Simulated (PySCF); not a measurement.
A run for PySCF: U-B3LYP/6-31G* on H2S (SMILES S), a point of a bond scan (R = 1.477 Å).

```python
from pyscf import gto, scf, dft, mp
from pyscf.data.elements import chemcore

mol = gto.M(
    atom='''
    S    -0.00036763    0.10310938    0.00000000
    H    -1.06400241   -0.92147880    0.00000000
    H     0.97319039   -0.82141573    0.00000000
    ''',
    basis='6-31g*',
    cart=True,
    charge=0, spin=0, verbose=3, max_memory=1800)
mf = dft.UKS(mol, xc='b3lyp')
mf.conv_tol = 1e-8
mf.max_cycle = 100
mf.init_guess_breaksym = True
mf.kernel()
if not mf.converged:
    mf = mf.newton().run(mf.mo_coeff, mf.mo_occ)
for _ in range(4):
    mo, _, stable, _ = mf.stability(return_status=True)
    if stable:
        break
    mf.kernel(mf.make_rdm1(mo, mf.mo_occ))
```

Program output:

```
converged SCF energy = -399.379151789422  <S^2> = 1.073861e-10  2S+1 = 1
<class 'pyscf.dft.uks.UKS'> wavefunction is stable in the internal stability analysis
```

Self-consistency was reached.

Cost: very roughly 2.3 core-seconds.
